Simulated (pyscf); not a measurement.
## Insertion: PH₃ + SiH₂ [singlet] -> H₃Si–PH₂

Gas phase, singlet surface, charge 0. Bonds broken: P1–H2. Bonds formed: P1–Si5, H2–Si5. Single points on ωB97X-D3(BJ)/def2-SVP structures (PySCF, gas phase). Correlated levels are frozen-core, on RHF or UHF. ΔMP2 is the change of the MP2 total energy from the triple- to the quadruple-zeta basis.

Transition state (Å):

```xyz
7

P     -1.2877    -0.9172    -0.1546
H     -0.8057     0.7013     0.3294
H     -2.3399    -0.1162    -0.6867
H     -1.7896    -0.8382     1.1773
Si     0.6966     0.7059    -0.1106
H      0.6966     0.3544    -1.5715
H      1.3267    -0.4749     0.5725
```

One imaginary mode, 697i cm⁻¹; descent along it reached the two sides named, in the forms told below.

```
bond    change  reactant side (Å)  saddle  product side
------  ------  -----------------  ------  ------------
P1–H2   breaks              1.503   1.757           3.2
P1–Si5   forms                2.8   2.564         2.255
H2–Si5   forms              1.797   1.565         1.492
```

Electronic energies relative to the separated reactants (kJ/mol):

| level | barrier | reaction energy | reverse barrier |
|---|---|---|---|
| ωB97X-D3(BJ)/def2-TZVP | -27.0 | -280.5 | 253.5 |
| PBE/def2-TZVP | -62.8 | -259.1 | 196.3 |
| r²SCAN/def2-TZVP | -62.0 | -277.3 | 215.2 |
| B3LYP-D3(BJ)/def2-TZVP | -31.5 | -252.0 | 220.5 |
| PBE0-D3(BJ)/def2-TZVP | -52.6 | -273.0 | 220.4 |
| M06-2X/def2-TZVP | -24.3 | -250.3 | 226.1 |
| ωB97M-D3(BJ)/def2-TZVP | -14.8 | -246.4 | 231.6 |
| HF/def2-TZVP | 65.3 | -232.0 | 297.3 |
| MP2/def2-QZVPP | -33.4 | -271.5 | 238.1 |
| CCSD/def2-TZVPP | 1.8 | -241.3 | 243.1 |
| CCSD(T)/def2-TZVPP | -15.2 | -246.5 | 231.3 |
| CCSD(T)/def2-TZVPP + ΔMP2(QZVPP) | -19.8 | -251.7 | 231.9 |

With CCSD(T)/def2-TZVPP + ΔMP2(QZVPP) energies and thermal terms (ideal gas, 1 atm, RRHO with modes under 100 cm⁻¹ raised to 100, one conformer, R ln 2 for rigid chiral ones), in kJ/mol:

| T (K) | ΔH‡ | ΔG‡ | ΔH | ΔG |
|---|---|---|---|---|
| 298 | -16.2 | 23.7 | -240.3 | -198.9 |
| 600 | -15.5 | 64.0 | -238.3 | -157.4 |
| 900 | -13.3 | 103.3 | -234.4 | -117.8 |
| 1200 | -10.8 | 141.7 | -229.9 | -79.6 |

On the reactant side the descent ends in an adduct with a H–Si contact, 37.3 kJ/mol under the separated species and 10.3 kJ/mol under the saddle at ωB97X-D3(BJ)/def2-TZVP. At ωB97X-D3(BJ), B3LYP-D3(BJ), M06-2X, ωB97M-D3(BJ), MP2, CCSD(T), CCSD(T) the saddle lies under the separated reactants, which points to a path from their complex (located at ωB97X-D3(BJ) alone). At PBE, r²SCAN and PBE0-D3(BJ) it lies under them too. Every row is a single point on the ωB97X-D3(BJ)/def2-SVP saddle; the other levels' own saddles were not searched for. What is counted as formed (H–Si) is already present as a longer contact in the reactant adduct; forming that adduct is a step of its own. This is the saddle that the search found; another between the same sides may lie lower. The CCSD(T) − MP2 part came from the unnamed code, without density fitting, on the same reference.
